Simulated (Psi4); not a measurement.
# Si2NH6 (SMILES [SiH2]N[SiH3]), step by step, part 2 of 3

Psi4 1.11.

### Step 4. The singlet cation: a structure relaxation at CAM-B3LYP/def2-SVPD (density fitting) (run 3)

The input, input.in:

```
memory 1600 MB

molecule {
  1 1
  Si
  N 1 R2
  Si 2 R3 1 A3
  H 1 R4 2 A4 3 D4
  H 1 R5 4 A5 2 D5
  H 2 R6 1 A6 4 D6
  H 3 R7 2 A7 6 D7
  H 3 R8 7 A8 2 D8
  H 3 R9 8 A9 7 D9

  R2 = 1.747088
  R3 = 1.749906
  A3 = 128.89977
  R4 = 1.492843
  A4 = 107.74526
  D4 = -30.85691
  R5 = 1.495535
  A5 = 110.78748
  D5 = 118.4882
  R6 = 1.015886
  A6 = 114.82472
  D6 = 157.02617
  R7 = 1.488556
  A7 = 110.8341
  D7 = -61.6041
  R8 = 1.48432
  A8 = 109.91364
  D8 = 118.17181
  R9 = 1.489128
  A9 = 109.58004
  D9 = -118.20973
  symmetry c1
}

set {
  reference    rks
  geom_maxiter 50
}

energy_value, wavefunction = optimize("cam-b3lyp/def2-SVPD", return_wfn=True)
print_variables()
```

Launch:

```sh
$ psi4 -i input.in -o input.out -n 1
```

input.out:

```text
Psi4 1.11 release

gradient() will perform analytic gradient computation.

   => Loading Basis Set <=

    Name: DEF2-SVPD
    Role: ORBITAL
    Keyword: BASIS

         ---------------------------------------------------------
                                   SCF
                              RKS Reference
                        1 Threads,   1525 MiB Core
         ---------------------------------------------------------

  ==> Geometry <==

    Molecular point group: c1
    Full point group: C1

    Geometry (in Angstrom), charge = 1, multiplicity = 1:

       Center              X                  Y                   Z               Mass
    ------------   -----------------  -----------------  -----------------  -----------------
         SI          -0.017314983567     0.559044451236    -1.511484237357    27.976926534650
         N           -0.017314983567     0.559044451236     0.235603762643    14.003074004430
         SI          -0.017314983567    -0.802812314990     1.334474618167    27.976926534650
[... 5 lines of this table left out ...]
         H           -1.286077580294    -0.884767785740     2.109733913078     1.007825032230

  Running in c1 symmetry.

  Rotational constants: A =      0.92056  B =      0.10227  C =      0.09605 [cm^-1]
  Rotational constants: A =  27597.68276  B =   3066.00615  C =   2879.56116 [MHz]
  Nuclear repulsion =  146.181599111065225

  Charge       = 1
  Multiplicity = 1
  Electrons    = 40
  Nalpha       = 20
  Nbeta        = 20

  ==> Algorithm <==

  SCF Algorithm Type is DF.
  DIIS enabled.
  MOM disabled.
  Fractional occupation disabled.
  Guess Type is SAD.
  Energy threshold   = 1.00e-08
  Density threshold  = 1.00e-08
  Integral threshold = 1.00e-12

  ==> Primary Basis <==

  Basis Set: DEF2-SVPD
    Blend: DEF2-SVPD
    Number of shells: 52
    Number of basis functions: 116
    Number of Cartesian functions: 122
    Spherical Harmonics?: true
    Max angular momentum: 2

  ==> DFT Potential <==

   => LibXC <=

    Version 7.1.2

   => Composite Functional: CAM-B3LYP <=

    CAM-B3LYP Hyb-GGA Exchange-Correlation Functional

    Deriv               =              1
    GGA                 =           TRUE
    Meta                =          FALSE

    Exchange Hybrid     =           TRUE
    MP2 Hybrid          =          FALSE

   => Exchange Functionals <=

    0.3500         Becke 88 [omega = 0.3300]
    0.4600   Short-range recipe for B88 functional - erf [omega = 0.3300]

   => Exact (HF) Exchange <=

    0.4600            HF,LR [omega = 0.3300]
    0.1900               HF

   => Correlation Functionals <=

    0.1900   Vosko, Wilk & Nusair (VWN5)
    0.8100   Lee, Yang & Parr

   => LibXC Density Thresholds  <==

    XC_HYB_GGA_XC_CAM_B3LYP:  1.00E-14

   => Molecular Quadrature <=

    Radial Scheme          =       TREUTLER
    Pruning Scheme         =           NONE
    Nuclear Scheme         =       TREUTLER

    Blocking Scheme        =         OCTREE
    BS radius alpha        =              1
    Pruning alpha          =              1
    Radial Points          =             75
    Spherical Points       =            302
    Total Points           =         195326
    Total Blocks           =           1540
    Max Points             =            256
    Max Functions          =            115
    Weights Tolerance      =       1.00E-15

   => Loading Basis Set <=

    Name: (DEF2-SVPD AUX)
    Role: JKFIT
    Keyword: DF_BASIS_SCF

  ==> Integral Setup <==

  DFHelper Memory: AOs need 0.135 GiB; user supplied 0.544 GiB.
  SCF_SUBTYPE=INCORE selected. In-core MEM_DF algorithm will be used.
  Using in-core AOs.

  ==> MemDFJK: Density-Fitted J/K Matrices <==

    J tasked:                   Yes
    K tasked:                   Yes
    wK tasked:                  Yes
    Omega:                3.300E-01
    Memory [MiB]:               556
    Algorithm:                 Core
    Schwarz Cutoff:           1E-12
    Mask sparsity (%):       1.3526
    Fitting Condition:        1E-10

   => Auxiliary Basis Set <=

  Basis Set: (DEF2-SVPD AUX)
    Blend: DEF2-UNIVERSAL-JKFIT
    Number of shells: 137
    Number of basis functions: 441
    Number of Cartesian functions: 523
    Spherical Harmonics?: true
    Max angular momentum: 4

  Cached 100.0% of DFT collocation blocks in 0.574 [GiB].

  Minimum eigenvalue in the overlap matrix is 2.5561696978E-04.
  Reciprocal condition number of the overlap matrix is 3.0731705190E-05.
    Using symmetric orthogonalization.

  ==> Pre-Iterations <==

  SCF Guess: Superposition of Atomic Densities via on-the-fly atomic UHF (no occupation information).

   -------------------------
    Irrep   Nso     Nmo
   -------------------------
     A        116     116
   -------------------------
    Total     116     116
   -------------------------

  ==> Iterations <==

                           Total Energy        Delta E     RMS |[F,P]|

[... 1 line left out ...]
   @DF-RKS iter   1:  -636.63328588103252   -1.86923e-01   5.09621e-03 ADIIS/DIIS
[... 5 lines left out ...]
   @DF-RKS iter   7:  -636.80792186162228   -1.08987e-06   1.98431e-06 DIIS
[... 32 lines left out ...]
    Final Occupation by Irrep:
[... 13 lines left out ...]
    Empirical Dispersion Energy =           0.0000000000000000
[... 93 lines left out ...]
    Weights Tolerance      =       1.00E-15
[... 215 lines left out ...]
                           Total Energy        Delta E     RMS |[F,P]|
[... 6 lines left out ...]
   @DF-RKS iter   5:  -636.83522331419420   -6.42542e-06   4.17988e-06 DIIS
[... 11 lines left out ...]
    Final Occupation by Irrep:
[... 13 lines left out ...]
    Empirical Dispersion Energy =           0.0000000000000000
[... 61 lines left out ...]
    Weights Tolerance      =       1.00E-15
[... 190 lines left out ...]
                           Total Energy        Delta E     RMS |[F,P]|
[... 6 lines left out ...]
   @DF-RKS iter   5:  -636.84626744677553   -2.57637e-06   2.88856e-06 DIIS
[... 11 lines left out ...]
    Final Occupation by Irrep:
[... 13 lines left out ...]
    Empirical Dispersion Energy =           0.0000000000000000
[... 61 lines left out ...]
    Weights Tolerance      =       1.00E-15
[... 184 lines left out ...]
                           Total Energy        Delta E     RMS |[F,P]|
[... 6 lines left out ...]
   @DF-RKS iter   5:  -636.84742755445382   -1.46628e-06   1.45823e-06 DIIS
[... 11 lines left out ...]
    Final Occupation by Irrep:
[... 13 lines left out ...]
    Empirical Dispersion Energy =           0.0000000000000000
[... 61 lines left out ...]
    Weights Tolerance      =       1.00E-15
[... 184 lines left out ...]
                           Total Energy        Delta E     RMS |[F,P]|
[... 6 lines left out ...]
   @DF-RKS iter   5:  -636.84746771032735   -1.25451e-07   4.12547e-07 DIIS
[... 16 lines left out ...]
  @DF-RKS Final Energy:  -636.84746771352798
[... 8 lines left out ...]
    VV10 Nonlocal Energy =                  0.0000000000000000
[... 108 lines left out ...]
	                                 ==> Convergence Check <==
[... 126 lines left out ...]
   @DF-RKS iter   0:  -636.84712629224782   -6.36847e+02   7.59005e-05
[... 5 lines left out ...]
   @DF-RKS iter   6:  -636.84747376613768   -3.02180e-10   3.53700e-08 DIIS
[... 19 lines left out ...]
    One-Electron Energy =               -1163.1253203502883480
[... 19 lines left out ...]
 Dipole X            :          0.0012173           -0.0003678            0.0008495
[... 99 lines left out ...]
	   Step    Total Energy     Delta E     Max Force     RMS Force      Max Disp      RMS Disp
[... 133 lines left out ...]
   @DF-RKS iter   2:  -636.84747548475627   -1.04795e-06   2.85868e-06 DIIS
[... 5 lines left out ...]
  Energy and wave function converged.
[... 19 lines left out ...]
    DFT Exchange-Correlation Energy =     -38.1457232968904449
[... 19 lines left out ...]
 Dipole Z            :         -2.1021394            0.9391240           -1.1630154
[... 195 lines left out ...]
    Weights Tolerance      =       1.00E-15
[... 37 lines left out ...]
   @DF-RKS iter   4:  -636.84747675857375   -4.08145e-08   2.53660e-07 DIIS
[... 19 lines left out ...]
    Nuclear Repulsion Energy =            146.9241783830502470
[... 5 lines left out ...]
    Total Energy =                       -636.8474767591125101
[... 109 lines left out ...]
	Measures of convergence in internal coordinates in au.
[... 137 lines left out ...]
   @DF-RKS iter   1:  -636.84747591631060   -1.88202e-04   7.77189e-06 DIIS
[... 5 lines left out ...]
  Energy and wave function converged.
[... 40 lines left out ...]
    DFT Exchange-Correlation Energy =     -38.1457364781642809
[... 19 lines left out ...]
 Dipole Z            :         -2.1042486            0.9406747           -1.1635740
[... 25 lines left out ...]
  Nuclear repulsion =  146.918990962318759

   => Molecular Quadrature <=

    Radial Scheme          =       TREUTLER
    Pruning Scheme         =           NONE
    Nuclear Scheme         =       TREUTLER

    Blocking Scheme        =         OCTREE
    BS radius alpha        =              1
    Pruning alpha          =              1
    Radial Points          =             75
    Spherical Points       =            302
    Total Points           =         195340
    Total Blocks           =           1516
    Max Points             =            256
    Max Functions          =            115
    Weights Tolerance      =       1.00E-15

  -Total Gradient:
     Atom            X                  Y                   Z
    ------   -----------------  -----------------  -----------------
       1       -0.000047430104     0.000011253954    -0.000053975122
       2        0.000050926104    -0.000069504038    -0.000027142199
       3       -0.000035343051     0.000044809421    -0.000003848193
[... 5 lines of this table left out ...]
       9        0.000002416683    -0.000009991028    -0.000007040088

	total time  =          4 seconds =       0.07 minutes

    			-----------------------------------------

    			 OPTKING 3.0: for geometry optimizations

    			        with contributions from

    			-----------------------------------------

	                            ===> Fragment 1 <==

	 Z (Atomic Numbers)          Masses                          Geom
	      14.000000            27.976927         -0.00000677  1.09817993 -2.77026922
	       7.000000            14.003074         -0.00000677  1.09817993  0.34387206
	      14.000000            27.976927         -0.00000677 -1.59316233  2.52960644
[... 5 lines of this table left out ...]
	       1.000000             1.007825         -2.33897134 -1.36756682  4.03094214

	 - Coordinate -           - BOHR/RAD -       - ANG/DEG -
	 R(1,2)           =         3.114141           1.647933
	 R(1,4)           =         2.775524           1.468744
	 R(1,5)           =         2.777784           1.469940
[... 26 lines of this table left out ...]
	 D(6,2,3,9)       =         1.059907          60.728220

	        --- Internal Coordinate Step in ANG or DEG, aJ/ANG or AJ/DEG ---
	-------------------------------------------------------------------------------
	           Coordinate      Previous         Force          Change          New
	           ----------      --------        ------          ------        ------
	               R(1,2)       1.64793        0.00015        0.00000       1.64793
	               R(1,4)       1.46874        0.00003        0.00001       1.46876
	               R(1,5)       1.46994        0.00003        0.00001       1.46995
[... 26 lines of this table left out ...]
	           D(6,2,3,9)      60.72822       -0.00000       -0.18608      60.54214
	-------------------------------------------------------------------------------

	                                 ==> Convergence Check <==

	Measures of convergence in internal coordinates in au.

	Criteria marked as inactive (o), active & met (*), and active & unmet ( ).

	----------------------------------------------------------------------------------------------
	   Step    Total Energy     Delta E     Max Force     RMS Force      Max Disp      RMS Disp
	----------------------------------------------------------------------------------------------
	  Convergence Criteria     1.00e-06 *    3.00e-04 *             o    1.20e-03 *             o
	----------------------------------------------------------------------------------------------
	     9    -636.84747766   -8.96e-07 *    6.94e-05 *    2.23e-05 o    3.80e-03      1.58e-03 o  ~
	----------------------------------------------------------------------------------------------

Next Geometry in Ang
	Fragment 1 (Ang)

	   Si   0.0008465898   0.5811647601  -1.4658973785
	    N  -0.0010430836   0.5811966881   0.1820358069
	   Si  -0.0000361581  -0.8431489778   1.3387086931
[... 5 lines of this table left out ...]
	    H  -1.2364193460  -0.7224663701   2.1350929068

    Final optimized geometry and variables:
    Molecular point group: c1
    Full point group: C1

    Geometry (in Angstrom), charge = 1, multiplicity = 1:

    SI
    N             1          R2
    SI            2          R3      1          A3
    H             1          R4      2          A4      3          D4
    H             1          R5      4          A5      2          D5
    H             2          R6      1          A6      4          D6
    H             3          R7      2          A7      6          D7
    H             3          R8      7          A8      2          D8
    H             3          R9      8          A9      7          D9

    A3        =  129.0812742008
    A4        =  117.8554085312
    A5        =  123.0178640864
    A6        =  116.3953291482
    A7        =  106.0171909778
    A8        =  113.5348250831
    A9        =  113.5167150813
    D4        =   -0.0764387834
    D5        =  179.9610310246
    D6        =  179.9882611882
    D7        =  -60.2820584803
    D8        =  112.3058609251
    D9        = -131.6664306374
    R2        =    1.6479325964
    R3        =    1.8347084388
    R4        =    1.4687440110
    R5        =    1.4699401600
    R6        =    1.0222650512
    R7        =    1.4756020463
    R8        =    1.4789410012
    R9        =    1.4756035558

  Variable Map:
  ----------------------------------------------------------------------------
  "CURRENT ENERGY"              =>    -636.847477655456
  "CURRENT REFERENCE ENERGY"    =>    -636.847477655456
  "DD SOLVATION ENERGY"         =>       0.000000000000
  "DFT FUNCTIONAL TOTAL ENERGY" =>    -636.847477655456
  "DFT TOTAL ENERGY"            =>    -636.847477655456
  "DFT VV10 ENERGY"             =>       0.000000000000
  "DFT XC ENERGY"               =>     -38.145736478164
  "GRID ELECTRONS ALPHA"        =>      19.999989148817
  "GRID ELECTRONS BETA"         =>      19.999989148817
  "GRID ELECTRONS TOTAL"        =>      39.999978297634
  "NUCLEAR REPULSION ENERGY"    =>     146.918990962319
  "ONE-ELECTRON ENERGY"         =>   -1163.131866363612
  "OPTIMIZATION ITERATIONS"     =>       9.000000000000
  "PCM POLARIZATION ENERGY"     =>       0.000000000000
  "PE ENERGY"                   =>       0.000000000000
  "SCF ITERATION ENERGY"        =>    -636.847477655456
  "SCF ITERATIONS"              =>       6.000000000000
  "SCF TOTAL ENERGY"            =>    -636.847477655456
  "TWO-ELECTRON ENERGY"         =>     417.511134224001
  "XC GRID RADIAL POINTS"       =>      75.000000000000
  "XC GRID SPHERICAL POINTS"    =>     302.000000000000
  "XC GRID TOTAL POINTS"        =>  195340.000000000000

  Array Variable Map:
  ----------------------------------------------------------------------------
  "CURRENT DIPOLE"              =>      -0.000793669906 ... -1.163573967290 1 by 3
  "CURRENT GRADIENT"            =>      -0.000047430104 ... -0.000007040088 9 by 3
  "DFT TOTAL GRADIENT"          =>      -0.000047430104 ... -0.000007040088 9 by 3
  "SCF DIPOLE"                  =>      -0.000793669906 ... -1.163573967290 1 by 3
  "SCF TOTAL ENERGIES"          =>    -636.847287714100 ... -636.847477655456 1 by 7
  "SCF TOTAL GRADIENT"          =>      -0.000047430104 ... -0.000007040088 9 by 3

    Psi4 run time: 0:02:04.27

[set-up sections that repeat, and orbital energies of the middle runs, are left out above]
```

On the terminal:

```text
Optimizer: Optimization complete!
```

Wall time 2.1 min (1 thread of Intel Xeon Platinum 8259CL at 2.50GHz (Skylake/Cascade Lake), shared host); peak memory 1 GiB.

The path in brief:

```csv
step,energy from the first frame kept (eV),largest force (eV/Å)
0,0.0000,4.0135
1,-0.7429,2.0844
2,-1.0434,0.8461
3,-1.0750,0.1181
4,-1.0761,0.0626
5,-1.0763,0.0134
6,-1.0763,0.0051
7,-1.0763,0.0077
8,-1.0764,0.0046
```

After the run. Bond lengths: Si1–N2 1.648 Å, N2–Si3 1.835 Å, Si1–H4 1.469 Å, Si1–H5 1.470 Å, N2–H6 1.022 Å, Si3–H7 1.476 Å, Si3–H8 1.479 Å, Si3–H9 1.476 Å. Some angles: Si1–N2–Si3 129.1°, Si1–N2–H6 116.4°, Si3–N2–H6 114.5°, N2–Si1–H4 117.9°, N2–Si1–H5 119.1°, N2–Si3–H7 106.0°, N2–Si3–H8 103.0°, N2–Si3–H9 106.1°, H4–Si1–H5 123.0°, H7–Si3–H8 113.5°.

### Step 5. The singlet anion: a single-point energy at CAM-B3LYP/def2-SVPD (density fitting) (run 4)

The input, h6nsi2.sdf:

```

     RDKit          3D

  9  8  0  0  0  0  0  0  0  0999 V2000
   -1.2122    0.9356   -0.9649 Si  0  0  0  0  0  3  0  0  0  0  0  0
    0.1914    0.6256    0.0280 N   0  0  0  0  0  0  0  0  0  0  0  0
    0.6238   -0.8315    0.8953 Si  0  0  0  0  0  4  0  0  0  0  0  0
   -1.6206   -0.3563   -1.5916 H   0  0  0  0  0  0  0  0  0  0  0  0
   -0.8405    1.9386   -2.0102 H   0  0  0  0  0  0  0  0  0  0  0  0
    0.7737    1.4381    0.2092 H   0  0  0  0  0  0  0  0  0  0  0  0
    1.9961   -1.2776    0.5300 H   0  0  0  0  0  0  0  0  0  0  0  0
   -0.3638   -1.8731    0.5174 H   0  0  0  0  0  0  0  0  0  0  0  0
    0.5914   -0.6248    2.3697 H   0  0  0  0  0  0  0  0  0  0  0  0
  2  1  1  0
  3  2  1  0
  4  1  1  0
  5  1  1  0
  6  2  1  0
  7  3  1  0
  8  3  1  0
  9  3  1  0
M  CHG  1   1  -1
M  END
$$$$
```

The input, h6nsi2.py:

```python
import psi4
from rdkit import Chem

psi4.set_memory('1600 MB')
psi4.set_num_threads(1)
psi4.set_output_file('run.log', False)

rd = Chem.SDMolSupplier('h6nsi2.sdf', removeHs=False, sanitize=False)[0]
xyz = rd.GetConformer().GetPositions()
atoms = '\n'.join(f'{a.GetSymbol()} {x:.4f} {y:.4f} {z:.4f}' for a, (x, y, z) in zip(rd.GetAtoms(), xyz))
molecule = psi4.geometry('-1 1\n' + atoms + '\nsymmetry c1')

psi4.set_options({
    'basis': 'def2-SVPD',
})

result, w = psi4.energy("cam-b3lyp", molecule=molecule, return_wfn=True)
print(f'total energy {result:.8f} hartree = {result * 27.211386:.5f} eV')
```

Launch:

```sh
$ python h6nsi2.py
```

run.log (excerpt; [...] marks lines left out):

```text
[...]
  Running in c1 symmetry.
[...]
  Nuclear repulsion =  146.182535527805982
[...]
  Multiplicity = 1
[...]
  Nalpha       = 21
  Nbeta        = 21
[...]
    Number of basis functions: 116
[...]
   @DF-RKS iter   1:  -636.81808203482433   -3.71693e-01   6.25919e-03 ADIIS/DIIS
[...]
   @DF-RKS iter   8:  -637.09868998049444   -2.69541e-07   7.20500e-07 DIIS
[...]
  @DF-RKS Final Energy:  -637.09868998049444
   => Energetics <=
    Nuclear Repulsion Energy =            146.1825355278059817
    One-Electron Energy =               -1178.6652475644264086
    Two-Electron Energy =                 433.8086960646126045
    DFT Exchange-Correlation Energy =     -38.4246740084867113
    Empirical Dispersion Energy =           0.0000000000000000
    VV10 Nonlocal Energy =                  0.0000000000000000
    Total Energy =                       -637.0986899804944414
[...]
```

The script printed:

```text
total energy -637.09868998 hartree = -17336.33837 eV
```

Run time: 11 s. Hardware: 1 thread of Intel Xeon Platinum 8259CL at 2.50GHz (Skylake/Cascade Lake), shared host; peak memory 0.97 GiB.

(Continued in part 3 of 3.)
